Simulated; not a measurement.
1T (CdI2-type) VSe₂ (undistorted form, which takes a superstructure on cooling), treated with PBE-D4 (plane waves, PAW).

Settings: plane-wave cutoff 520 eV, spin-polarised with parallel moments, scalar-relativistic PAW data made under PBE.

Computed at the level's own relaxed cell.

Task: Estimate the equilibrium volume per atom, lattice parameter a and c axis length that the calculation returns.

Result: 
equilibrium volume per atom: 19.17 Å³/atom
lattice parameter a: 3.307 Å
c axis length: 6.071 Å

Note: the magnetic order was assumed, not searched for or taken from measurement; the moments ended far under their starting size, a low-moment state that need not be the lowest; the bulk modulus comes from volumes at which shape and atoms were relaxed.

Static lattice: no zero-point or thermal effects.

It cost roughly 30 core-minutes of CPU time.

The program is a quantum-chemistry and plane-wave code.
